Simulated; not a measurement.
# C₃H₁₀N₂: a spread of methods, bases and states

The runs use an electronic-structure code, Gaussian basis; the settings change from run to run.

### Step 1. The geometry

An earlier PBE0-D4/def2-TZVP relaxation fixed the geometry.

SMILES `CC(N)CN`, 15 atoms, charge 0, spin multiplicity 1.

Atoms are counted from 1 here; the program's logs count them from 0.

Bond lengths: C1–C2 1.516 Å, C1–H6 1.093 Å, C1–H7 1.093 Å, C1–H8 1.094 Å, C2–N3 1.459 Å, C2–C4 1.532 Å, C2–H9 1.103 Å, N3–H10 1.013 Å, N3–H11 1.012 Å, C4–N5 1.449 Å, C4–H12 1.097 Å, C4–H13 1.094 Å, N5–H14 1.012 Å, N5–H15 1.015 Å. Angles: C2–C1–H6 110.9°, C2–C1–H7 110.7°, C2–C1–H8 111.0°, H6–C1–H7 108.7°, H6–C1–H8 107.7°, H7–C1–H8 107.7°, C1–C2–N3 109.2°, C1–C2–C4 112.4°, C1–C2–H9 107.9°, N3–C2–C4 108.2°, N3–C2–H9 112.4°, C4–C2–H9 106.8°, C2–N3–H10 110.7°, C2–N3–H11 111.0°, H10–N3–H11 107.2°, C2–C4–N5 116.1°, C2–C4–H12 107.9°, C2–C4–H13 109.1° and more.

### Step 2. LC-wPBE/aug-pcseg-2

This run has charge -1, multiplicity 2, a point charge of 0.50 e beside it.

The input, in.yaml:

```yaml
crystal:
  periodic: [false, false, false]
  atoms:
    - {symbol: C, position_ang: [-1.434492, 0.388144, 0.149427]}
    - {symbol: C, position_ang: [-0.279758, -0.381079, -0.461811]}
    - {symbol: N, position_ang: [0.033172, -1.527593, 0.384539]}
    - {symbol: C, position_ang: [0.984700, 0.472621, -0.597415]}
    - {symbol: N, position_ang: [1.537282, 0.993681, 0.636477]}
    - {symbol: H, position_ang: [-1.670882, 1.273979, -0.444883]}
    - {symbol: H, position_ang: [-1.193253, 0.702714, 1.167533]}
    - {symbol: H, position_ang: [-2.335671, -0.229375, 0.197901]}
    - {symbol: H, position_ang: [-0.573228, -0.680545, -1.482432]}
    - {symbol: H, position_ang: [0.679904, -2.151562, -0.083170]}
    - {symbol: H, position_ang: [-0.800272, -2.062623, 0.593015]}
    - {symbol: H, position_ang: [1.754090, -0.138059, -1.086695]}
    - {symbol: H, position_ang: [0.782589, 1.306315, -1.276802]}
    - {symbol: H, position_ang: [0.951034, 1.731462, 1.005545]}
    - {symbol: H, position_ang: [1.543086, 0.251217, 1.327969]}
basis:
  gaussian: {orbitals: aug-pcseg-2, point_charges: [{charge: 0.50, position_ang: [6.102, 0.268, -0.284]}]}
total_charge: -1
magnetization: {spin_polarized: true, initial_magnetization: 1}
hamiltonian: {xc: {name: LC-wPBE}}
output: {forces: true}
```

The run is started by

```bash
$ dft run in.yaml --threads 4 --pin off --events-out ev --progress --plain --max-ram 10444MiB
```

**Question.** How long does this run take on 4 threads of Intel Xeon 6975P-C, shared host, and how much memory does it need?

About 34 s, with a peak of 3.6 GiB.
